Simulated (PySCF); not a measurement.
Identify the unknown among the candidates.

All candidates are C4H5O2 (doublet state).

- Dipole: 1.21 D [PBE0-D3(BJ)/def2-SVP]
- EPR couplings: largest isotropic hyperfine couplings (means over sets of like nuclei): 13C +146.9, 1H +98.2 (×2), 1H -38.3, 17O -23.7, 13C -18.1 MHz [unrestricted B3LYP/IGLO-III on C O, pcH-1 on H]
- Rotational structure: rotational constants A, B, C: 7.548, 3.628, 2.536 GHz [PBE0-D3(BJ)/def2-SVP]
- EPR g: 2.00327 [unrestricted B3LYP/IGLO-III on C O, pcH-1 on H, mean-field spin–orbit]

The electronic properties come from PySCF, for the isolated species, density fitting. Levels stand in brackets. One conformer (not necessarily the lowest) at the PBE0-D3(BJ)/def2-SVP geometry, without solvent or vibrations. Couplings of like nuclei are plain means over topologically equivalent atoms, as if these changed places fast (by rotation of a methyl-like group, say); in this geometry the members of some sets differ.

Question: Which candidate is it?
A. `O=C1[CH]OCC1` [doublet state]
B. `O=C1C[CH]OC1` [doublet state]
C. `O=C1[CH]COC1` [doublet state]

Answer: B. It is `O=C1C[CH]OC1` [doublet state]. Numbering: `[O:1]=[C:2]1[CH2:3][CH:4][O:5][CH2:6]1`. By its constants the optimised geometry is an asymmetric top. The largest Mulliken spin population (0.93) sits on a carbon bonded to C, O and H [C4]. The couplings belong to: 13C +146.9 MHz, carbon bonded to C, O and H [C4]; 1H +98.2 MHz, hydrogen on C3; 1H -38.3 MHz, hydrogen on C4; 17O -23.7 MHz, oxygen bonded to 2 C [O5]; 13C -18.1 MHz, carbon bonded to 2 C and 2 H [C3].

The others, at the same levels:
- `O=C1[CH]COC1` [doublet state] fails: its computed isotropic g value is 2.00488 (against 2.00327), rotational constant A is 7.863 GHz (against 7.548 GHz) and dipole moment is 2.42 D (against 1.21 D).
- `O=C1[CH]OCC1` [doublet state] fails: its computed isotropic g value is 2.00502 (against 2.00327) and dipole moment is 3.25 D (against 1.21 D).

Timing: 6 timed runs behind this (inputs of 11 atoms) took 22 to 43 s of wall time each (median 32 s), on one thread (processor not recorded).
